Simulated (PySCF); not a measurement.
A species of formula C5H5P has this rotational fingerprint, computed with CAM-B3LYP/def2-SVPD in PySCF (dipole) on a GFN2-xTB geometry, gas phase:

| Item | Value |
| --- | --- |
| Rotational constants | A = 5174, B = 3533, C = 2100 MHz |
| Dipole components | \|μa\| = 1.58 D, \|μb\| = 0.00 D, \|μc\| = 0.00 D |
| Inertial defect | 0.00 u·Å² |
| κ | -0.07 |

Question: Which candidate fits, each taken in the one conformer that was computed?
A. `c1ccpcc1`
B. `CC#CP1C=C1`

Answer: A. It is c1ccpcc1, an asymmetric top, point group C2v. The candidates at the same level (rigid rotor, commonest isotopes):

```
    SMILES  A (MHz)  B (MHz)  C (MHz)  μa (D)  μb (D)  μc (D)  Δ (u·Å²)  point group                        rotor
CC#CP1C=C1     9098     1429     1344    0.80    1.60    0.00    -33.05      near Cs  near-prolate asymmetric top
  c1ccpcc1     5174     3533     2100    1.58    0.00    0.00      0.00          C2v               asymmetric top
```

`CC#CP1C=C1` has A 76 % too high. In the right answer the symmetry axis of this C2v structure is a, so μb and μc vanish by symmetry. No structure here is proved a minimum.

Of two timed runs behind this (TDDFT CAM-B3LYP/def2-SVPD; inputs of 11 atoms), the shorter needed 19 s of wall time and the longer 29 s, on one thread of Arm Neoverse V1 (where recorded). Some hosts were shared with other jobs.
